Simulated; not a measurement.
## Rock-salt EuO

Method: r²SCAN-D4 (plane waves, PAW).

Numerical settings: plane-wave cutoff 500 eV, 14×14×14 k mesh, Fermi–Dirac smearing 0.05 eV, spin-polarised with parallel moments, scalar-relativistic PAW data made under PBE.

Cell (relaxed at this level):

Space group Fm-3m (No. 225); a = 5.033 Å, b = 5.033 Å, c = 5.033 Å, α = 90.00°, β = 90.00°, γ = 90.00°

```tsv
atom	site	symmetry	x	y	z
Eu	4a	m-3m	0.0000	0.0000	0.0000
O	4b	m-3m	0.5000	0.5000	0.5000
```
(The calculation used a cell of 2 atoms; values per cell refer to that cell.)

- magnetic moment (largest site, within a sphere) = 6.64 μB

Note: the 4f shell is treated without U or exact exchange, so its levels and filling can be wrong.

Moments are spin moments.

Spin–orbit coupling is not included.

Static lattice: no zero-point or thermal effects.
